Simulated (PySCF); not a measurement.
Atom-mapped SMILES (the numbers label the heavy atoms): `[NH2:1][c:2]1[cH:3][cH:4][o:5][cH:6]1`. Hydrogens are named by the atom that carries them.

GIAO PBE0/pcSseg-1 shifts (PySCF 2.14, gas phase, non-relativistic, equivalent atoms averaged), each against references optimised in the same way as the molecule (NH3, TMS, H2O).

On the GFN2-xTB geometry: N1 50.6, C4 146.8, C2 141.8, C6 128.0, C3 109.7, O5 276.8, H(C4) 7.24, H(C6) 7.17, H(C3) 6.22, H(N1) 2.78 ppm.

Question: What changes on the PBE0-D3(BJ)/def2-SVP geometry?

Answer: 
| atoms | δ (ppm) | change |
| --- | --- | --- |
| N1 | 50.0 | -0.6 |
| C4 | 145.5 | -1.3 |
| C2 | 140.0 | -1.8 |
| C6 | 126.8 | -1.2 |
| C3 | 109.1 | -0.6 |
| O5 | 278.3 | +1.5 |
| H(C4) | 7.09 | -0.15 |
| H(C6) | 7.02 | -0.15 |
| H(C3) | 6.10 | -0.12 |
| H(N1) | 2.36 | -0.42 |

Bonds between heavy atoms that differ most (equivalent bonds averaged): C2–C3 1.424 → 1.436 Å, O5–C6 1.354 → 1.359 Å, C3–C4 1.360 → 1.363 Å, C6–C2 1.367 → 1.371 Å. Mean change of bonds to hydrogen: N–H +0.004 Å, C–H +0.016 Å.

Two timed runs behind this (PBE0/pcSseg-1 NMR shielding; inputs of 11 atoms) took 13 s of wall time each, on one thread of Intel Xeon Platinum 8375C (where recorded). Some hosts were shared with other jobs.
